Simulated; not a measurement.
Input (PBE/def2-TZVP):

Input:
```yaml
crystal:
  periodic: [false, false, false]
  atoms:
    - {symbol: C, position_ang: [-0.02065591, -0.69117402, 0.00191644]}
    - {symbol: C, position_ang: [0.00318902, 0.79171158, -0.00228017]}
    - {symbol: H, position_ang: [0.99466639, -1.11708979, 0.00736434]}
    - {symbol: H, position_ang: [-0.52510368, -1.08729619, 0.88639995]}
    - {symbol: H, position_ang: [-0.51775387, -1.09242584, -0.88441419]}
    - {symbol: H, position_ang: [0.07265744, 1.34947244, 0.92131550]}
    - {symbol: H, position_ang: [0.08033507, 1.34411399, -0.92848321]}
basis:
  gaussian:
    orbitals: def2-TZVP
hamiltonian:
  xc: {name: PBE}
magnetization: {spin_polarized: true, initial_magnetization: 1}
relax: {f_tol: 0.003, max_steps: 100}
```

Output:

```
Functional definition: PBE
integrals: 0.02 GiB planned
580 factors; their error is unknown
mean field: 0.23 GiB planned
mean field evaluation 1: about -2142.7632 eV, gradient 4.2e1 eV
mean field evaluation 2: about -2131.2377 eV, gradient 6.0e1 eV
mean field evaluation 4: about -2151.4550 eV, gradient 1.7e0 eV
mean field evaluation 8: about -2151.4450 eV, gradient 4.9e-2 eV
mean field evaluation 16: about -2151.4451 eV, gradient 4.2e-5 eV
mean field -2151.44505461 eV, -79.0641474551 hartree, gradient 4.2e-5 eV, S^2 0.753697; 0 other end points of the search recorded, 0 dependent functions left out
the calculation of the forces begins
reference -2151.44508791 eV, -79.0641486788 hartree; 9, 8 occupied and 83, 84 virtual orbitals, 580 factors
relax step   1: F+E_penalty+E_count = -2151.44505461 eV  Δ(F+E_penalty+E_count) = +0.000e0 eV  max|allowed force component| = 2.857e-1 eV/Å  Δτ_max = 0.0000 Å  (28 SCF iters, accepted)
these checks for a lower state are left out or cut short: starts, cluster_reference, orbital_swaps, neighbouring_geometries, increment
integrals: 0.02 GiB planned
580 factors; their error is unknown
mean field: 0.23 GiB planned
mean field -2151.45045405 eV, -79.0643458807 hartree, gradient 1.6e-5 eV, S^2 0.753748; 0 other end points of the search recorded, 0 dependent functions left out
the calculation of the forces begins
reference -2151.45048745 eV, -79.0643471081 hartree; 9, 8 occupied and 83, 84 virtual orbitals, 580 factors
relax step   2: F+E_penalty+E_count = -2151.45045405 eV  Δ(F+E_penalty+E_count) = -5.399e-3 eV  max|allowed force component| = 1.259e-1 eV/Å  Δτ_max = 0.0070 Å  (32 SCF iters, accepted)
these checks for a lower state are left out or cut short: starts, cluster_reference, orbital_swaps, neighbouring_geometries, increment
integrals: 0.02 GiB planned
580 factors; their error is unknown
mean field: 0.23 GiB planned
mean field evaluation 32: about -2151.4510 eV, gradient 1.6e-5 eV
mean field -2151.45103290 eV, -79.0643671530 hartree, gradient 1.6e-5 eV, S^2 0.753765; 0 other end points of the search recorded, 0 dependent functions left out
the calculation of the forces begins
reference -2151.45106636 eV, -79.0643683829 hartree; 9, 8 occupied and 83, 84 virtual orbitals, 580 factors
relax step   3: F+E_penalty+E_count = -2151.45103290 eV  Δ(F+E_penalty+E_count) = -5.789e-4 eV  max|allowed force component| = 2.863e-2 eV/Å  Δτ_max = 0.0027 Å  (31 SCF iters, accepted)
these checks for a lower state are left out or cut short: starts, cluster_reference, orbital_swaps, neighbouring_geometries, increment
integrals: 0.02 GiB planned
580 factors; their error is unknown
mean field: 0.23 GiB planned
mean field -2151.45103218 eV, -79.0643671269 hartree, gradient 1.6e-5 eV, S^2 0.753764; 0 other end points of the search recorded, 0 dependent functions left out
the calculation of the forces begins
reference -2151.45106565 eV, -79.0643683569 hartree; 9, 8 occupied and 83, 84 virtual orbitals, 580 factors
relax step   4: F+E_penalty+E_count = -2151.45103218 eV  Δ(F+E_penalty+E_count) = +7.122e-7 eV  max|allowed force component| = 5.821e-3 eV/Å  Δτ_max = 0.0013 Å  (32 SCF iters, rejected (line search))
these checks for a lower state are left out or cut short: starts, cluster_reference, orbital_swaps, neighbouring_geometries, increment
integrals: 0.02 GiB planned
580 factors; their error is unknown
mean field: 0.23 GiB planned
mean field -2151.45104510 eV, -79.0643676014 hartree, gradient 1.6e-5 eV, S^2 0.753764; 0 other end points of the search recorded, 0 dependent functions left out
the calculation of the forces begins
reference -2151.45107857 eV, -79.0643688314 hartree; 9, 8 occupied and 83, 84 virtual orbitals, 580 factors
relax step   5: F+E_penalty+E_count = -2151.45104510 eV  Δ(F+E_penalty+E_count) = -1.220e-5 eV  max|allowed force component| = 1.832e-3 eV/Å  Δτ_max = 0.0006 Å  (32 SCF iters, accepted)
integrals: 0.02 GiB planned
580 factors; their error is unknown
mean field: 0.23 GiB planned
mean field evaluation 64: about -2151.4510 eV, gradient 6.5e-3 eV
mean field -2151.45104510 eV, -79.0643676014 hartree, gradient 1.6e-5 eV, S^2 0.753764; 1 other end points of the search recorded, 0 dependent functions left out
the calculation of the forces begins
reference -2151.45107857 eV, -79.0643688314 hartree; 9, 8 occupied and 83, 84 virtual orbitals, 580 factors
Total energy: -2151.45107857 eV, -79.0643688314 hartree
Atom 0 at    -0.021490    -0.689700     0.001909 Å, force     0.000344    -0.001432     0.000006 eV/Å
Atom 1 at     0.003816     0.792927    -0.002281 Å, force    -0.000235     0.001832    -0.000006 eV/Å
Atom 2 at     1.000209    -1.123899     0.007407 Å, force    -0.000165    -0.000339     0.000000 eV/Å
Atom 3 at    -0.527442    -1.091832     0.893049 Å, force     0.000021    -0.000030     0.000298 eV/Å
Atom 4 at    -0.520037    -1.097000    -0.891056 Å, force     0.000024    -0.000031    -0.000297 eV/Å
Atom 5 at     0.072272     1.356107     0.928094 Å, force     0.000008    -0.000001    -0.000454 eV/Å
Atom 6 at     0.080006     1.350709    -0.935303 Å, force     0.000004     0.000001     0.000454 eV/Å
Dipole moment:     0.024703    -0.067139     0.000297 e Å
```
